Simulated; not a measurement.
**One shape, several levels: [AlH4]− (SMILES [AlH4-])**

Aim: a comparison of 6 runs (UHF/6-31G, B2PLYP/3-21G, UPBE0/6-31G, revPBE/6-31G, RPA@PBE/6-31G, FCI/6-31G) of [AlH4]−. 

Program for the calculation: unnamed code.

2 further runs of the same task are left out: 2 set aside as unsound or not needed.

### Step 1. The system as given

[AlH4]−: 5 atoms, total charge -1, spin state singlet. SMILES: `[AlH4-]`. The H2–Al1 distance was set to 4.069 Å, away from the relaxed value. At this shape a bond of the SMILES string is far longer than usual.

Bond lengths: Al1–H3 1.628 Å, Al1–H4 1.628 Å, Al1–H5 1.627 Å. Angles: H3–Al1–H4 109.5°, H3–Al1–H5 109.4°, H4–Al1–H5 109.6°.

### Step 2. The energy at UHF/6-31G (run 1)

Input file input.yaml:

```yaml
crystal:
  periodic: [false, false, false]
  atoms:
    - {symbol: Al, position_ang: [-2.165335, 0.756562, -0.837323]}
    - {symbol: H, position_ang: [1.443510, -0.504270, 0.556410]}
    - {symbol: H, position_ang: [-3.348285, 0.152002, 0.102887]}
    - {symbol: H, position_ang: [-2.369155, 0.239372, -2.366953]}
    - {symbol: H, position_ang: [-2.221985, 2.382352, -0.799993]}
basis:
  gaussian:
    orbitals: 6-31G
total_charge: -1
magnetization:
  spin_polarized: true
hamiltonian:
  xc: hf
accuracy: high
```

On the command line:

```sh
$ dft run input.yaml --threads 1 --pin off --max-ram 2610MiB --events-out events.jsonl --progress --plain --runs-dir runs
```

The program printed:

```text
Warning: RAYON_NUM_THREADS=1 ignored (pool sized by the plan → 1); use --threads N
Functional definition: HF
  name "HF"
  exchange = exact_x
  correlation = 0
467 factors; integrals over basis functions are off by at most 4.8e-9 eV
mean field evaluation 1: about -6639.3919 eV, gradient 8.8e0 eV
mean field evaluation 2: about -6639.3940 eV, gradient 8.8e0 eV
mean field evaluation 4: about -6640.8299 eV, gradient 5.0e-1 eV
mean field evaluation 8: about -6640.8321 eV, gradient 5.6e-4 eV
mean field evaluation 16: about -6640.8321 eV, gradient 3.5e-6 eV
mean field evaluation 32: about -6641.8058 eV, gradient 8.6e-6 eV
mean field -6641.80582701 eV, -244.0818621649 hartree, gradient 1.8e-8 eV, S^2 0.916273; 2 other end points of the search recorded, 0 dependent functions left out
reference -6641.80582701 eV, -244.0818621649 hartree; 9, 9 occupied and 12, 12 virtual orbitals, 467 factors
Total energy: -6641.80582701 eV, -244.0818621649 hartree
```

Wall time 0.28 s (1 thread of Arm Neoverse V1, shared host).

### Step 3. A single-point energy at B2PLYP/3-21G (run 2)

input.yaml, as its differences from that of step 2:

```diff
@@ -9,9 +9,6 @@
 basis:
-  gaussian:
-    orbitals: 6-31G
+  gaussian: {orbitals: 3-21G.json}
 total_charge: -1
-magnetization:
-  spin_polarized: true
-hamiltonian:
-  xc: hf
+hamiltonian: {xc: {name: B2PLYP}}
+correlation: {frozen_orbitals: {Al: 5, H: 0}}
 accuracy: high
```

The basis set 3-21G is read from a file made from the Basis Set Exchange's data (not shown).

On the command line:

```sh
$ dft run input.yaml --threads 1 --pin off --max-ram 2610MiB --events-out events.jsonl --progress --plain --runs-dir runs
```

The program printed:

```text
Warning: RAYON_NUM_THREADS=1 ignored (pool sized by the plan → 1); use --threads N
Functional definition: B2PLYP
  name "B2PLYP"
  parameter a = 0.53
  parameter c = 0.27
  exchange = (1 - a)*b88_x + a*exact_x
  correlation = (1 - c)*lyp_c + c*(mp2_os + mp2_ss)
408 factors; integrals over basis functions are off by at most 3.9e-9 eV
mean field evaluation 1: about -6614.9602 eV, gradient 1.3e1 eV
mean field evaluation 2: about -6614.9603 eV, gradient 1.3e1 eV
mean field evaluation 4: about -6616.5484 eV, gradient 5.4e0 eV
mean field evaluation 8: about -6616.9085 eV, gradient 1.4e-1 eV
mean field evaluation 16: about -6616.9087 eV, gradient 3.7e-6 eV
mean field -6616.90872743 eV, -243.1669106312 hartree, gradient 6.7e-9 eV, S^2 0.000000; 0 other end points of the search recorded, 0 dependent functions left out; unrestricted orbitals would lower it
5 core orbitals not correlated: weight in the atoms' cores, before any rotation towards them, 1.000 or more for the frozen orbitals, at most 0.000 for the correlated occupied ones
reference -6616.90875333 eV, -243.1669115829 hartree; 4, 4 occupied and 12, 12 virtual orbitals, 408 factors
second order -2.90870842 eV of doubles, -0.00000000 eV of singles
Total energy: -6617.69410460 eV, -243.1957727098 hartree
```

It took 1.3 s on 1 thread of Arm Neoverse V1, shared host; peak memory 0.093 GiB.

Run 3 isn't shown in full; the table further down has it.

### Step 4. A single-point energy at revPBE/6-31G (run 4)

Input file input.yaml:

```yaml
basis:
  gaussian: {orbitals: 6-31G}
crystal:
  periodic: [false, false, false]
  atoms:
    - symbol: Al
      position_ang: [-2.165335, 0.756562, -0.837323]
    - symbol: H
      position_ang: [1.443510, -0.504270, 0.556410]
    - symbol: H
      position_ang: [-3.348285, 0.152002, 0.102887]
    - symbol: H
      position_ang: [-2.369155, 0.239372, -2.366953]
    - symbol: H
      position_ang: [-2.221985, 2.382352, -0.799993]
total_charge: -1
accuracy: high
hamiltonian: {xc: {name: revPBE}}
```

On the command line:

```sh
$ dft run input.yaml --threads 1 --pin off --max-ram 2610MiB --events-out events.jsonl --progress --plain --runs-dir runs
```

The program printed:

```text
Warning: RAYON_NUM_THREADS=1 ignored (pool sized by the plan → 1); use --threads N
Functional definition: revPBE
  name "revPBE"
  parameter kappa = 1.245
  parameter beta = 0.06672455060314922
  exchange = pbe_x(kappa = kappa, mu = beta*pi^2/3)
  correlation = pbe_c(beta = beta)
467 factors; integrals over basis functions are off by at most 4.8e-9 eV
mean field evaluation 1: about -6653.8139 eV, gradient 1.9e1 eV
mean field evaluation 2: about -6639.5163 eV, gradient 2.7e1 eV
mean field evaluation 4: about -6654.8259 eV, gradient 1.6e1 eV
mean field evaluation 8: about -6656.9261 eV, gradient 1.9e0 eV
mean field evaluation 16: about -6656.9502 eV, gradient 1.5e-3 eV
mean field -6656.95016771 eV, -244.6384064205 hartree, gradient 2.8e-8 eV, S^2 0.000000; 0 other end points of the search recorded, 0 dependent functions left out
reference -6656.95017267 eV, -244.6384066026 hartree; 9, 9 occupied and 12, 12 virtual orbitals, 467 factors
Total energy: -6656.95017267 eV, -244.6384066026 hartree
```

It took 1.1 s on 1 thread of Arm Neoverse V1, shared host.

Run 5 isn't shown in full; the table further down has it.

### Step 5. The energy at FCI/6-31G (run 6)

Input file run.yaml:

```yaml
crystal:
  periodic: [false, false, false]
  atoms:
    - {symbol: Al, position_ang: [-2.165335, 0.756562, -0.837323]}
    - {symbol: H, position_ang: [1.443510, -0.504270, 0.556410]}
    - {symbol: H, position_ang: [-3.348285, 0.152002, 0.102887]}
    - {symbol: H, position_ang: [-2.369155, 0.239372, -2.366953]}
    - {symbol: H, position_ang: [-2.221985, 2.382352, -0.799993]}
basis:
  gaussian: {orbitals: 6-31G}
total_charge: -1
correlation: {method: fci, frozen_orbitals: {Al: 5, H: 0}}
accuracy: high
```

On the command line:

```sh
$ dft run run.yaml --threads 1 --pin off --max-ram 2610MiB --events-out events.jsonl --progress --plain --runs-dir runs
```

The program printed:

```text
Warning: RAYON_NUM_THREADS=1 ignored (pool sized by the plan → 1); use --threads N
Functional definition: HF
  name "HF"
  exchange = exact_x
  correlation = 0
467 factors; integrals over basis functions are off by at most 4.8e-9 eV
mean field evaluation 1: about -6639.3919 eV, gradient 1.2e1 eV
mean field evaluation 2: about -6639.3940 eV, gradient 1.2e1 eV
mean field evaluation 4: about -6640.8299 eV, gradient 7.1e-1 eV
mean field evaluation 8: about -6640.8321 eV, gradient 8.1e-4 eV
mean field -6640.83206593 eV, -244.0460771054 hartree, gradient 6.5e-8 eV, S^2 0.000000; 0 other end points of the search recorded, 0 dependent functions left out; unrestricted orbitals would lower it
mean field evaluation 16: about -6641.8122 eV, gradient 2.1e-1 eV
5 core orbitals not correlated: weight in the atoms' cores, before any rotation towards them, 1.000 or more for the frozen orbitals, at most 0.000 for the correlated occupied ones
reference -6640.83206593 eV, -244.0460771054 hartree; 4, 4 occupied and 12, 12 virtual orbitals, 467 factors
state -6643.76876128 eV, -244.1539986688 hartree
Total energy: -6643.76876128 eV, -244.1539986688 hartree
```

It took 13 s on 1 thread of Arm Neoverse V1, shared host; peak memory 0.31 GiB.

### Step 6. All runs side by side

```tsv
run	level	frozen core orbitals	energy (Eh)	wall time
1	UHF/6-31G	–	-244.081862	0.28 s
2	B2PLYP/3-21G	5	-243.195773	1.3 s
3	UPBE0/6-31G	–	-244.562414	3.9 s
4	revPBE/6-31G	–	-244.638407	1.1 s
5	RPA@PBE/6-31G	5	-244.209953	2.3 s
6	FCI/6-31G	5	-244.153999	13 s
```

### Step 7. Results

| quantity | value |
| --- | --- |
| run 6: total energy | -244.15400 Eh |
| run 6: correlation energy (5 core orbitals frozen) | -107.9 mEh |

In words: Against full CI in this basis: UHF +72.1 mEh. Totals of different functionals can't be ranked against each other. In runs 2, 5 the log says that unrestricted orbitals would lower the reference, so the values rest on an unstable closed-shell determinant (other closed-shell runs at this shape may share the fault). Spin contamination of the reference: run 1 ⟨S²⟩ = 0.92, run 3 ⟨S²⟩ = 0.57. Where it is this large, the reference is a mixture of spin states, and values that rest on it are in doubt. All runs together took 22 s, the longest 13 s.
